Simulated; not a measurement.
# A barrier at the coupled-cluster level

Start structure (C₂H₅ClF (charge -1), singlet), relaxed at PBE0-D4/def2-TZVPD:

```xyz
9
angstrom
Cl 2.2897 -0.5111 -0.7982
C 0.5280 0.0177 -0.6527
C -0.0666 -0.1800 0.6970
H -1.1389 0.1985 0.5897
F -2.5638 0.8063 0.0848
H 0.0105 -0.5586 -1.4166
H 0.5365 1.0649 -0.9471
H -0.0621 -1.2351 0.9854
H 0.4669 0.3974 1.4576
```

The step: [C₂H₅Cl ([CH3][CH2][Cl]) + F]⁻ → [C₂H₄ ([CH2][CH2]) + Cl + HF]⁻; bonds formed: H4–F5; bonds broken: Cl1–C2, C3–H4. Basis: def2-TZVPPD and def2-QZVPPD; cores frozen in the correlated methods. Extrapolation: Hartree–Fock as exp(−7.88 √X), correlation as X^−2.97. Energies below are by CCSD(T) at an estimated basis limit (MP2 extrapolated from triple and quadruple zeta, plus CCSD(T) − MP2 in triple zeta).

Question: What are the electronic barrier and the energy of the step, from the start structure to the end structure? (To be estimated.)

Answer: By the calculation: Barrier 24.0 kJ/mol; step energy -59.6 kJ/mol (downhill); reverse barrier, their difference, 83.7 kJ/mol. Barrier and step energy count from the start structure, the reverse barrier from the end structure.

The saddle point: One imaginary mode of 685i cm⁻¹.
```json
{"pair": "H4–F5", "start (Å)": "1.63", "saddle (Å)": "1.20", "end (Å)": "0.95"}
{"pair": "Cl1–C2", "start (Å)": "1.85", "saddle (Å)": "2.03", "end (Å)": "3.17"}
{"pair": "C3–H4", "start (Å)": "1.14", "saddle (Å)": "1.36", "end (Å)": "2.03"}
```

Zero-point energy (harmonic, PBE0-D4): ZPE is 172.9 kJ/mol at the start and 160.0 kJ/mol at the saddle, so the barrier goes from 24.0 to 11.1 kJ/mol.

The T1 diagnostic stays at or below 0.016.

Labels in which every atom is bracketed show which atoms are joined, not bond orders.

For scale, one of the runs: CCSD(T)/def2-TZVPPD, 250 basis functions, launched by `dft run in.yaml --threads 4 --pin off --events-out ev --progress --plain --max-ram 9574MiB`. The run took 92 s on 4 CPU threads of a Oxide Virtual Turin-like (shared host), with 5.4 GiB of host memory at its peak.
